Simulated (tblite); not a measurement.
C5H2O.
SMILES with atom numbers: `[CH:1]#[C:2][C:3]#[C:4][CH:5]=[O:6]` (hydrogens: H7 on C1; H8 on C5)

Computed geometry: GFN2-xTB, gas phase.

Problem. List the bond lengths and angles at this level.

Solution. 
```json
{"bond": "C1≡C2", "length (Å)": "1.206"}
{"bond": "C2–C3", "length (Å)": "1.354"}
{"bond": "C3≡C4", "length (Å)": "1.214"}
{"bond": "C4–C5", "length (Å)": "1.421"}
{"bond": "C5=O6", "length (Å)": "1.203"}
{"bond": "C1–H7", "length (Å)": "1.049"}
{"bond": "C5–H8", "length (Å)": "1.111"}
```

A selection of angles:
```json
{"angle": "C2–C1–H7", "degrees": "180.0"}
{"angle": "C1–C2–C3", "degrees": "179.8"}
{"angle": "C2–C3–C4", "degrees": "179.3"}
{"angle": "C3–C4–C5", "degrees": "179.9"}
{"angle": "C4–C5–O6", "degrees": "125.9"}
{"angle": "C4–C5–H8", "degrees": "112.2"}
{"angle": "O6–C5–H8", "degrees": "121.9"}
```

The 4 C–C bonds span 1.206 Å (C1≡C2, drawn triple) to 1.421 Å (C4–C5, drawn single), a spread of 0.215 Å. The 6 heavy atoms lie in one plane (0.000 Å rms).

Point group: Cs (tolerance 0.08 Å). Its GFN2-xTB frequencies are all real (lowest 98 cm⁻¹).

Wall-clock times with 8 atoms in the input: GFN2-xTB geometry optimisation, 0.11 s; GFN2-xTB harmonic vibrations run, 0.12 s. They ran on one thread of Arm Neoverse V1. This isn't a like-for-like benchmark. The hosts were shared with other jobs.
